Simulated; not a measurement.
Input (CCSD(T)/def2-QZVPP):
A basis named .json is the Basis Set Exchange file of that set.

Input:
```yaml
crystal:
  periodic: [false, false, false]
  atoms:
    - {symbol: N, position_ang: [-0.00000000, -0.00000000, -0.56338698]}
    - {symbol: O, position_ang: [0.00000000, 0.00000000, 0.49296360]}
basis:
  gaussian:
    orbitals: def2-QZVPP.json
total_charge: 1
magnetization: {spin_polarized: false}
correlation: {method: ccsd_t, electrons: outside_noble_gas}
```

Output:

```
Functional definition: HF
integrals: 0.16 GiB planned
731 factors; integrals over basis functions are off by at most 7.7e-4 eV
mean field: 0.21 GiB planned
mean field evaluation 1: about -3507.8384 eV, gradient 3.6e1 eV
mean field evaluation 2: about -3507.8409 eV, gradient 3.6e1 eV
mean field evaluation 4: about -3509.6764 eV, gradient 2.4e0 eV
mean field evaluation 8: about -3509.6890 eV, gradient 5.8e-6 eV
mean field evaluation 16: about -3509.6884 eV, gradient 4.7e-1 eV
mean field -3509.68897248 eV, -128.9786907858 hartree, gradient 2.3e-6 eV, S^2 0.000000; 0 other end points of the search recorded, 0 dependent functions left out
2 core orbitals not correlated
reference -3509.68897248 eV, -128.9786907858 hartree; 5, 5 occupied and 107, 107 virtual orbitals, 731 factors
second order -11.65428114 eV of doubles, -0.00000000 eV of singles
coupled cluster: 0.36 GiB planned
cycle   1  -10.85169482 eV  change    8.0e-1 eV  update   9.9e-2
cycle   2  -11.30310822 eV  change   -4.5e-1 eV  update   3.5e-2
cycle   3  -11.39682255 eV  change   -9.4e-2 eV  update   1.3e-2
cycle   4  -11.38958449 eV  change    7.2e-3 eV  update   3.4e-3
cycle   5  -11.39316070 eV  change   -3.6e-3 eV  update   1.1e-3
cycle   6  -11.39361352 eV  change   -4.5e-4 eV  update   1.9e-4
cycle   7  -11.39361591 eV  change   -2.4e-6 eV  update   4.1e-5
cycle   8  -11.39365490 eV  change   -3.9e-5 eV  update   8.9e-6
cycle   9  -11.39364627 eV  change    8.6e-6 eV  update   1.8e-6
perturbative correction -0.56787073 eV, -0.0208688644 hartree
Total energy: -3521.65048948 eV, -129.4182684279 hartree
```
